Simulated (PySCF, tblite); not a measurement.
# C3HClN−, a complex of two parts: infrared bands, NMR shifts, interaction energy and core binding energies, part 2 of 3

tblite 0.8.0 and PySCF 2.14.0. Atoms count from 0, parts from 1.

## 6. X-ray photoelectron lines: SCAN, X2C

Job settings and geometry (Å):

```
{"job": {"kind": "xps", "holes": 3}, "charge": -1, "multiplicity": 1, "parts": [{"atoms": "0-4", "charge": 0, "multiplicity": 1}, {"atoms": "5-5", "charge": -1, "multiplicity": 1}]}
C     -0.966921    -0.630806     0.406757
C      0.055891    -0.047990     0.130683
C      1.206820     0.607998    -0.177676
N      2.181967     1.164533    -0.439547
H     -1.879507    -1.151020     0.651759
Cl    -3.632048    -2.150400     1.122106
```

Method: delta-SCF UKS SCAN, pcX-2 on the ionised atom, pcseg-1 elsewhere, spin-free X2C.

The log of the run:

```text
ground state, core basis on atom 0 (C), 110 functions
  cycle   1  E = -631.04361497  |g| = 5.39e-01
  cycle   2  E = -629.32993679  |g| = 2.22e+00
  cycle   3  E = -631.06779113  |g| = 5.22e-01
  cycle   4  E = -631.10590025  |g| = 3.38e-01
  cycle   5  E = -631.13325740  |g| = 8.90e-02
  cycle   6  E = -631.13469907  |g| = 5.30e-02
  cycle   7  E = -631.13550424  |g| = 1.46e-02
  cycle   8  E = -631.13555123  |g| = 3.71e-03
  cycle   9  E = -631.13555408  |g| = 6.31e-04
  cycle  10  E = -631.13555363  |g| = 9.45e-05
  E(ground) = -631.14826713 Eh
hole in C 1s of atom 0
  cycle   1  E = -619.98207111  |g| = 1.50e+00
  cycle   2  E = -613.14149957  |g| = 3.02e+00
  cycle   3  E = -619.84363083  |g| = 1.01e+00
  cycle   4  E = -619.11027247  |g| = 1.35e+00
  cycle   5  E = -620.46909970  |g| = 3.89e-01
  cycle   6  E = -618.79456684  |g| = 1.41e+00
  cycle   7  E = -620.04080259  |g| = 7.48e-01
  cycle   8  E = -620.57640035  |g| = 5.30e-02
  cycle   9  E = -620.53003536  |g| = 2.24e-01
  cycle  10  E = -620.57787437  |g| = 1.90e-02
  cycle  11  E = -620.57815342  |g| = 1.40e-02
  cycle  12  E = -620.57827752  |g| = 9.68e-03
  cycle  13  E = -620.57748323  |g| = 2.90e-02
  cycle  14  E = -620.57859703  |g| = 4.62e-03
  cycle  15  E = -620.57826836  |g| = 2.08e-02
  cycle  16  E = -620.57847642  |g| = 1.45e-02
  cycle  17  E = -620.57863547  |g| = 4.81e-03
  cycle  18  E = -620.57861365  |g| = 8.12e-03
  cycle  19  E = -620.57862444  |g| = 5.89e-03
  cycle  20  E = -620.57863537  |g| = 4.02e-03
  cycle  21  E = -620.57863323  |g| = 4.06e-03
  cycle  22  E = -620.57861621  |g| = 5.26e-03
  cycle  23  E = -620.57859549  |g| = 9.15e-03
  cycle  24  E = -620.57815793  |g| = 2.29e-02
  cycle  25  E = -620.57811543  |g| = 2.18e-02
  cycle  26  E = -620.57844410  |g| = 1.29e-02
  cycle  27  E = -620.57842990  |g| = 1.20e-02
  cycle  28  E = -620.57843711  |g| = 1.16e-02
  cycle  29  E = -620.57824658  |g| = 1.71e-02
  cycle  30  E = -620.57829204  |g| = 1.60e-02
  cycle  31  E = -620.57825994  |g| = 1.61e-02
  cycle  32  E = -620.57821524  |g| = 1.65e-02
  cycle  33  E = -620.57839091  |g| = 1.10e-02
  cycle  34  E = -620.57839584  |g| = 1.02e-02
  cycle  35  E = -620.57847462  |g| = 3.85e-03
  cycle  36  E = -620.57848834  |g| = 1.72e-03
  cycle  37  E = -620.57849139  |g| = 5.24e-04
  cycle  38  E = -620.57849165  |g| = 7.01e-04
  cycle  39  E = -620.57849101  |g| = 8.44e-04
  cycle  40  E = -620.57849166  |g| = 7.53e-05
  E(ion) = -620.58981931 Eh   <S^2> = 0.9921   hole on atom = 1.000   binding energy = 287.310 eV
ground state, core basis on atom 1 (C), 110 functions
  cycle   1  E = -631.13682493  |g| = 6.65e-02
  cycle   2  E = -631.13423666  |g| = 1.01e-01
  cycle   3  E = -631.13625037  |g| = 5.50e-02
  cycle   4  E = -631.13707876  |g| = 1.86e-02
  cycle   5  E = -631.13715860  |g| = 5.07e-03
  cycle   6  E = -631.13716513  |g| = 5.86e-04
  cycle   7  E = -631.13716485  |g| = 1.27e-04
  E(ground) = -631.15014027 Eh
hole in C 1s of atom 1
  cycle   1  E = -619.98012201  |g| = 1.51e+00
  cycle   2  E = -608.40447400  |g| = 3.37e+00
  cycle   3  E = -619.86617922  |g| = 9.84e-01
  cycle   4  E = -620.11279960  |g| = 8.45e-01
  cycle   5  E = -616.59176001  |g| = 1.47e+00
  cycle   6  E = -620.46714940  |g| = 3.21e-01
  cycle   7  E = -620.51815207  |g| = 2.48e-01
  cycle   8  E = -619.30724527  |g| = 1.37e+00
  cycle   9  E = -618.95457949  |g| = 1.50e+00
  cycle  10  E = -620.25733390  |g| = 6.49e-01
  cycle  11  E = -620.55513207  |g| = 3.86e-02
  cycle  12  E = -620.55614510  |g| = 2.78e-02
  cycle  13  E = -620.55689897  |g| = 8.79e-03
  cycle  14  E = -620.55703866  |g| = 4.68e-03
  cycle  15  E = -620.55713931  |g| = 8.33e-03
  cycle  16  E = -620.55731608  |g| = 2.89e-03
  cycle  17  E = -620.55742290  |g| = 3.06e-03
  cycle  18  E = -620.55746548  |g| = 2.99e-03
  cycle  19  E = -620.55748833  |g| = 3.33e-03
  cycle  20  E = -620.55750861  |g| = 2.86e-03
  cycle  21  E = -620.55755003  |g| = 2.81e-03
  cycle  22  E = -620.55756477  |g| = 3.13e-03
  cycle  23  E = -620.55756035  |g| = 4.40e-03
  cycle  24  E = -620.55755731  |g| = 1.06e-02
  cycle  25  E = -620.55767159  |g| = 6.10e-03
  cycle  26  E = -620.55736907  |g| = 1.56e-02
  cycle  27  E = -620.55698348  |g| = 2.42e-02
  cycle  28  E = -620.55689482  |g| = 2.58e-02
  cycle  29  E = -620.55733595  |g| = 1.74e-02
  cycle  30  E = -620.55766014  |g| = 6.99e-03
  cycle  31  E = -620.55772353  |g| = 5.87e-04
  cycle  32  E = -620.55772360  |g| = 5.64e-04
  cycle  33  E = -620.55772465  |g| = 5.34e-05
  E(ion) = -620.56905291 Eh   <S^2> = 0.8913   hole on atom = 1.000   binding energy = 287.926 eV
ground state, core basis on atom 5 (Cl), 121 functions
  cycle   1  E = -631.31503318  |g| = 4.91e-01
  cycle   2  E = -631.31500692  |g| = 6.75e-02
  cycle   3  E = -631.31331308  |g| = 9.63e-02
  cycle   4  E = -631.31490493  |g| = 4.44e-02
  cycle   5  E = -631.31542521  |g| = 9.14e-03
  cycle   6  E = -631.31543942  |g| = 4.92e-03
  cycle   7  E = -631.31544454  |g| = 4.54e-04
  E(ground) = -631.30844483 Eh
hole in Cl 2p of atom 5
  cycle   1  E = -623.54130665  |g| = 1.71e+00
  cycle   2  E = -623.73509411  |g| = 1.13e+00
  cycle   3  E = -623.93630106  |g| = 3.55e-01
  cycle   4  E = -623.92765071  |g| = 3.77e-01
  cycle   5  E = -624.00881944  |g| = 5.26e-02
  cycle   6  E = -624.00836910  |g| = 6.20e-02
  cycle   7  E = -624.01017989  |g| = 5.91e-03
  cycle   8  E = -624.01019528  |g| = 2.31e-03
  cycle   9  E = -624.01019837  |g| = 6.22e-04
  cycle  10  E = -624.01019757  |g| = 1.52e-04
  E(ion) = -624.01289092 Eh   <S^2> = 0.7517   hole on atom = 1.001   binding energy = 198.522 eV
  2p3/2 = 197.967 eV   2p1/2 = 199.620 eV

== part 1 alone, relaxed ==
ground state, core basis on atom 0 (C), 92 functions
  cycle   1  E = -169.50770083  |g| = 3.99e-01
  cycle   2  E = -169.37653695  |g| = 8.20e-01
  cycle   3  E = -169.52665543  |g| = 2.73e-01
  cycle   4  E = -169.54538770  |g| = 5.89e-02
  cycle   5  E = -169.54584644  |g| = 4.45e-02
  cycle   6  E = -169.54638079  |g| = 9.62e-03
  cycle   7  E = -169.54640297  |g| = 1.46e-03
  cycle   8  E = -169.54640412  |g| = 1.33e-04
  E(ground) = -169.55133626 Eh
hole in C 1s of atom 0
  cycle   1  E = -158.24055800  |g| = 1.50e+00
  cycle   2  E = -155.90464967  |g| = 2.41e+00
  cycle   3  E = -158.17489533  |g| = 1.08e+00
  cycle   4  E = -158.63418903  |g| = 6.04e-01
  cycle   5  E = -158.75471482  |g| = 3.49e-01
  cycle   6  E = -158.80883363  |g| = 9.72e-02
  cycle   7  E = -158.81279896  |g| = 4.21e-02
  cycle   8  E = -158.81388047  |g| = 1.01e-02
  cycle   9  E = -158.81427946  |g| = 7.26e-03
  cycle  10  E = -158.81449705  |g| = 3.55e-03
  cycle  11  E = -158.81454225  |g| = 1.37e-03
  cycle  12  E = -158.81455036  |g| = 7.20e-04
  cycle  13  E = -158.81455197  |g| = 3.32e-04
  E(ion) = -158.81847790 Eh   <S^2> = 0.8939   hole on atom = 1.000   binding energy = 292.056 eV
ground state, core basis on atom 1 (C), 92 functions
  cycle   1  E = -169.54778944  |g| = 6.42e-02
  cycle   2  E = -169.54583032  |g| = 8.88e-02
  cycle   3  E = -169.54711207  |g| = 5.64e-02
  cycle   4  E = -169.54799389  |g| = 1.54e-02
  cycle   5  E = -169.54804872  |g| = 4.50e-03
  cycle   6  E = -169.54805410  |g| = 4.76e-04
  E(ground) = -169.55346880 Eh
hole in C 1s of atom 1
  cycle   1  E = -158.23703369  |g| = 1.51e+00
  cycle   2  E = -157.04697134  |g| = 2.10e+00
  cycle   3  E = -158.32419085  |g| = 1.02e+00
  cycle   4  E = -158.68206161  |g| = 4.77e-01
  cycle   5  E = -158.73067296  |g| = 3.28e-01
  cycle   6  E = -158.78448299  |g| = 1.08e-01
  cycle   7  E = -158.79215111  |g| = 1.84e-02
  cycle   8  E = -158.79277238  |g| = 1.14e-02
  cycle   9  E = -158.79326461  |g| = 7.75e-03
  cycle  10  E = -158.79352758  |g| = 4.33e-03
  cycle  11  E = -158.79360362  |g| = 1.56e-03
  cycle  12  E = -158.79361424  |g| = 8.63e-04
  cycle  13  E = -158.79361670  |g| = 3.09e-04
  E(ion) = -158.79782497 Eh   <S^2> = 0.8881   hole on atom = 1.000   binding energy = 292.676 eV

== part 2 alone, relaxed ==
ground state, core basis on atom 0 (Cl), 60 functions
  cycle   1  E = -461.68779742  |g| = 4.85e-01
  cycle   2  E = -461.66684927  |g| = 7.02e-01
  cycle   3  E = -461.75610608  |g| = 5.04e-02
  cycle   4  E = -461.75666727  |g| = 7.02e-03
  cycle   5  E = -461.75666820  |g| = 5.38e-04
  cycle   6  E = -461.75666815  |g| = 1.36e-04
  E(ground) = -461.74140001 Eh
hole in Cl 2p of atom 0
  cycle   1  E = -454.04450527  |g| = 1.71e+00
  cycle   2  E = -454.26058711  |g| = 1.11e+00
  cycle   3  E = -454.49886632  |g| = 6.40e-02
  cycle   4  E = -454.49934627  |g| = 9.65e-03
  cycle   5  E = -454.49936927  |g| = 3.12e-03
  cycle   6  E = -454.49937437  |g| = 2.54e-04
  E(ion) = -454.49327979 Eh   <S^2> = 0.7517   hole on atom = 1.001   binding energy = 197.231 eV
  2p3/2 = 196.680 eV   2p1/2 = 198.334 eV
```

Run time: 38 s. Hardware: 1 thread of Intel Xeon at 2.70GHz, shared host; peak memory 0.4 GiB.

The holes in one table. −ε is the ground-state orbital energy:

| hole | stands for | environment | ΔSCF (eV; 2p as the shell's mean) | −ε (eV) | ⟨S²⟩ |
| --- | --- | --- | --- | --- | --- |
| C1s on C0 | C0 | carbon bonded to C, H | 287.31 (doubtful) | 271.1 | 0.992 |
| C1s on C1 | C1 | carbon bonded to 2 C | 287.93 (doubtful) | 271.2 | 0.891 |
| Cl2p on Cl5 | Cl5 | chlorine atom | 198.52 | 185.6 | 0.752 |

Doubtful: the ion did not converge, its hole moved, or its ⟨S²⟩ is well above 0.75.

With the spin-orbit splitting: Cl5 2p3/2 197.97, 2p1/2 199.62 eV. The table gives each 2p level as the mean over the whole 2p shell (two parts 2p3/2, one part 2p1/2), which differs a little from the single hole in the log.

Against the parts alone, each relaxed by itself:

| hole | alone (eV) | in the cluster | change (eV) |
| --- | --- | --- | --- |
| Cl2p on Cl5 | 197.23 | 198.52 | +1.29 |

## 7. Counterpoise and decomposition: SCAN/pcseg-2

Job settings and geometry (Å):

```
{"job": {"kind": "inter", "xc": "SCAN", "basis": "pcseg-2", "scf": {"aux": "def2-universal-jkfit", "guess": "huckel"}}, "charge": -1, "multiplicity": 1, "parts": [{"atoms": "0-4", "charge": 0, "multiplicity": 1}, {"atoms": "5-5", "charge": -1, "multiplicity": 1}]}
C     -0.966921    -0.630806     0.406757
C      0.055891    -0.047990     0.130683
C      1.206820     0.607998    -0.177676
N      2.181967     1.164533    -0.439547
H     -1.879507    -1.151020     0.651759
Cl    -3.632048    -2.150400     1.122106
```

With the program's defaults for keys left out, this is: SCAN/pcseg-2 interaction energy, counterpoise and uncorrected, gas phase.

The log of the run:

```text
part 1, own basis, geometry of the cluster
final grid: 49992 points
cycle   1  E = -162.3845119399  dE =  5.154e+00  |g| = 4.143e+00  |ddm| = 4.309e+00
cycle   2  E = -129.2921805679  dE =  3.309e+01  |g| = 8.894e+00  |ddm| = 4.353e+02
cycle   3  E = -166.9569577379  dE = -3.766e+01  |g| = 3.180e+00  |ddm| = 4.343e+02
cycle   4  E = -167.7991392033  dE = -8.422e-01  |g| = 2.113e+00  |ddm| = 3.051e+00
cycle   5  E = -169.2877377593  dE = -1.489e+00  |g| = 9.733e-01  |ddm| = 2.323e+00
cycle   6  E = -169.5122065792  dE = -2.245e-01  |g| = 3.865e-01  |ddm| = 1.168e+00
cycle   7  E = -169.5414268149  dE = -2.922e-02  |g| = 1.869e-01  |ddm| = 4.526e-01
cycle   8  E = -169.5495614509  dE = -8.135e-03  |g| = 3.710e-02  |ddm| = 1.822e-01
cycle   9  E = -169.5499653974  dE = -4.039e-04  |g| = 4.460e-03  |ddm| = 3.555e-02
cycle  10  E = -169.5499685378  dE = -3.140e-06  |g| = 2.618e-03  |ddm| = 1.220e-02
cycle  11  E = -169.5499702267  dE = -1.689e-06  |g| = 2.341e-04  |ddm| = 4.194e-03
cycle  12  E = -169.5499702406  dE = -1.385e-08  |g| = 9.115e-05  |ddm| = 3.821e-04
cycle  13  E = -169.5499702424  dE = -1.815e-09  |g| = 2.172e-05  |ddm| = 8.545e-05
cycle  14  E = -169.5499702425  dE = -1.227e-10  |g| = 1.226e-06  |ddm| = 2.164e-05
converged SCF energy = -169.5499702425

part 2, own basis, geometry of the cluster
final grid: 11752 points
cycle   1  E = -460.2809335680  dE = -1.075e-03  |g| = 3.950e-01  |ddm| = 9.609e-01
cycle   2  E = -460.2797334186  dE =  1.200e-03  |g| = 4.081e-01  |ddm| = 8.693e-01
cycle   3  E = -460.3179487869  dE = -3.822e-02  |g| = 8.204e-03  |ddm| = 4.304e-01
cycle   4  E = -460.3179665259  dE = -1.774e-05  |g| = 2.658e-03  |ddm| = 1.364e-02
cycle   5  E = -460.3179677206  dE = -1.195e-06  |g| = 1.162e-04  |ddm| = 2.430e-03
cycle   6  E = -460.3179677231  dE = -2.448e-09  |g| = 1.598e-06  |ddm| = 1.539e-04
cycle   7  E = -460.3179677231  dE = -5.116e-13  |g| = 8.204e-08  |ddm| = 1.090e-06
converged SCF energy = -460.3179677231

part 1, own basis, relaxed alone
final grid: 49992 points
cycle   1  E = -162.4923009492  dE =  5.055e+00  |g| = 4.114e+00  |ddm| = 4.290e+00
cycle   2  E = -129.4035173956  dE =  3.309e+01  |g| = 8.864e+00  |ddm| = 4.383e+02
cycle   3  E = -167.0784250992  dE = -3.767e+01  |g| = 3.126e+00  |ddm| = 4.373e+02
cycle   4  E = -167.7929719993  dE = -7.145e-01  |g| = 2.126e+00  |ddm| = 3.018e+00
cycle   5  E = -169.3252899394  dE = -1.532e+00  |g| = 9.053e-01  |ddm| = 2.293e+00
cycle   6  E = -169.5147975456  dE = -1.895e-01  |g| = 3.742e-01  |ddm| = 1.123e+00
cycle   7  E = -169.5418382911  dE = -2.704e-02  |g| = 1.827e-01  |ddm| = 4.338e-01
cycle   8  E = -169.5496861938  dE = -7.848e-03  |g| = 3.389e-02  |ddm| = 1.751e-01
cycle   9  E = -169.5500223946  dE = -3.362e-04  |g| = 3.475e-03  |ddm| = 3.331e-02
cycle  10  E = -169.5500240979  dE = -1.703e-06  |g| = 2.187e-03  |ddm| = 1.074e-02
cycle  11  E = -169.5500252726  dE = -1.175e-06  |g| = 2.027e-04  |ddm| = 3.530e-03
cycle  12  E = -169.5500252827  dE = -1.010e-08  |g| = 5.481e-05  |ddm| = 3.145e-04
cycle  13  E = -169.5500252833  dE = -6.258e-10  |g| = 1.669e-05  |ddm| = 5.740e-05
converged SCF energy = -169.5500252833

part 2, own basis, relaxed alone: E = -460.3179677231 (as before)

cluster
final grid: 61736 points
cycle   1  E = -611.0766091834  dE =  1.686e+01  |g| = 6.479e+00  |ddm| = 8.318e+00
cycle   2  E = -530.0783339178  dE =  8.100e+01  |g| = 1.359e+01  |ddm| = 2.136e+01
cycle   3  E = -602.6618460517  dE = -7.258e+01  |g| = 6.181e+00  |ddm| = 5.310e+02
cycle   4  E = -616.5198027344  dE = -1.386e+01  |g| = 4.727e+00  |ddm| = 5.321e+02
cycle   5  E = -613.0616297151  dE =  3.458e+00  |g| = 5.466e+00  |ddm| = 6.355e+01
cycle   6  E = -629.6088220696  dE = -1.655e+01  |g| = 9.662e-01  |ddm| = 7.666e+01
cycle   7  E = -629.7708483020  dE = -1.620e-01  |g| = 7.778e-01  |ddm| = 3.372e+00
cycle   8  E = -629.8783130538  dE = -1.075e-01  |g| = 3.356e-01  |ddm| = 1.015e+00
cycle   9  E = -629.8931895757  dE = -1.488e-02  |g| = 2.279e-01  |ddm| = 6.506e-01
cycle  10  E = -629.9072021270  dE = -1.401e-02  |g| = 9.145e-02  |ddm| = 7.829e-01
cycle  11  E = -629.9092772954  dE = -2.075e-03  |g| = 2.138e-02  |ddm| = 1.215e-01
cycle  12  E = -629.9093977109  dE = -1.204e-04  |g| = 5.277e-03  |ddm| = 1.481e-01
cycle  13  E = -629.9094042695  dE = -6.559e-06  |g| = 6.789e-04  |ddm| = 2.887e-02
cycle  14  E = -629.9094044117  dE = -1.422e-07  |g| = 1.738e-04  |ddm| = 1.752e-03
cycle  15  E = -629.9094044191  dE = -7.404e-09  |g| = 5.015e-05  |ddm| = 8.047e-04
cycle  16  E = -629.9094044198  dE = -6.930e-10  |g| = 6.457e-06  |ddm| = 2.911e-04
converged SCF energy = -629.9094044198

part 1 in the basis of the cluster
final grid: 61736 points
cycle   1  E = -169.5499872123  dE = -1.866e-05  |g| = 9.231e-04  |ddm| = 1.689e-01
cycle   2  E = -169.5499873165  dE = -1.041e-07  |g| = 1.846e-04  |ddm| = 1.537e-03
cycle   3  E = -169.5499872443  dE =  7.212e-08  |g| = 5.247e-04  |ddm| = 5.999e-04
cycle   4  E = -169.5499873238  dE = -7.945e-08  |g| = 3.062e-05  |ddm| = 3.977e-04
cycle   5  E = -169.5499873240  dE = -1.626e-10  |g| = 1.902e-05  |ddm| = 3.097e-05
converged SCF energy = -169.5499873240

part 2 in the basis of the cluster
final grid: 61736 points
cycle   1  E = -460.3198474438  dE = -1.962e-03  |g| = 1.213e-02  |ddm| = 1.885e+00
cycle   2  E = -460.3198682236  dE = -2.078e-05  |g| = 1.222e-02  |ddm| = 1.327e-01
cycle   3  E = -460.3199051415  dE = -3.692e-05  |g| = 9.933e-04  |ddm| = 5.528e-02
cycle   4  E = -460.3199054817  dE = -3.402e-07  |g| = 2.748e-04  |ddm| = 5.408e-03
cycle   5  E = -460.3199054994  dE = -1.773e-08  |g| = 9.099e-05  |ddm| = 2.787e-03
cycle   6  E = -460.3199055014  dE = -1.971e-09  |g| = 7.171e-06  |ddm| = 4.837e-04
cycle   7  E = -460.3199055014  dE = -1.540e-11  |g| = 7.355e-07  |ddm| = 3.468e-05
converged SCF energy = -460.3199055014

Interaction energy (kcal/mol)
  counterpoise      -24.794
  uncorrected       -26.073
  dispersion part     0.000
  deformation         0.035
  binding           -24.759

Decomposition of the uncorrected value (kcal/mol)
  electrostatic     -26.227
  Pauli              17.134
  orbital           -16.980
  dispersion          0.000

Charge of each part in the cluster: -0.076 -0.924
```

Wall time 57 s (1 thread of Intel Xeon at 2.70GHz, shared host); peak memory 0.49 GiB.

In short: -24.79 kcal/mol with counterpoise, basis-set superposition error 1.28.

## 8. Counterpoise and decomposition: B3LYP-D4/def2-TZVPP

Job settings and geometry (Å):

```
{"job": {"kind": "inter", "xc": "B3LYP", "basis": "def2-TZVPP", "disp": "d4", "scf": {"max_cycle": 3}}, "charge": -1, "multiplicity": 1, "parts": [{"atoms": "0-4", "charge": 0, "multiplicity": 1}, {"atoms": "5-5", "charge": -1, "multiplicity": 1}]}
C     -0.966921    -0.630806     0.406757
C      0.055891    -0.047990     0.130683
C      1.206820     0.607998    -0.177676
N      2.181967     1.164533    -0.439547
H     -1.879507    -1.151020     0.651759
Cl    -3.632048    -2.150400     1.122106
```

Method: B3LYP-D4/def2-TZVPP interaction energy, counterpoise and uncorrected, gas phase.

The log of the run:

```text
part 1, own basis, geometry of the cluster
final grid: 49992 points
cycle   1  E = -169.6005666779  dE =  5.711e-01  |g| = 4.173e-01  |ddm| = 3.193e+00
cycle   2  E = -169.4507474051  dE =  1.498e-01  |g| = 9.026e-01  |ddm| = 2.929e+00
cycle   3  E = -169.6367169366  dE = -1.860e-01  |g| = 1.529e-01  |ddm| = 2.347e+00
SCF not converged, last energy = -169.6367169366

part 2, own basis, geometry of the cluster
final grid: 11752 points
cycle   1  E = -460.2305698202  dE = -1.348e-01  |g| = 4.176e-01  |ddm| = 3.750e-01
cycle   2  E = -460.2278348807  dE =  2.735e-03  |g| = 5.193e-01  |ddm| = 1.163e+00
cycle   3  E = -460.2885738225  dE = -6.074e-02  |g| = 3.521e-02  |ddm| = 5.219e-01
SCF not converged, last energy = -460.2885738225

part 1, own basis, relaxed alone
final grid: 49992 points
cycle   1  E = -169.6003043163  dE =  5.925e-01  |g| = 4.232e-01  |ddm| = 3.229e+00
cycle   2  E = -169.4569422522  dE =  1.434e-01  |g| = 8.967e-01  |ddm| = 2.903e+00
cycle   3  E = -169.6368400196  dE = -1.799e-01  |g| = 1.537e-01  |ddm| = 2.296e+00
SCF not converged, last energy = -169.6368400196

part 2, own basis, relaxed alone: E = -460.2885738225 (as before)
```

It took 4.5 s on 1 thread of Intel Xeon at 2.70GHz, shared host; peak memory 0.49 GiB.

Why it failed: The job runs 3 SCFs, and not all converged: the worst ends at a gradient of 1.5e-01 after 3 cycles. Cure: raise the cap on cycles. Numbers from the part that failed are no properties of the molecule.

(Continued in part 3 of 3.)
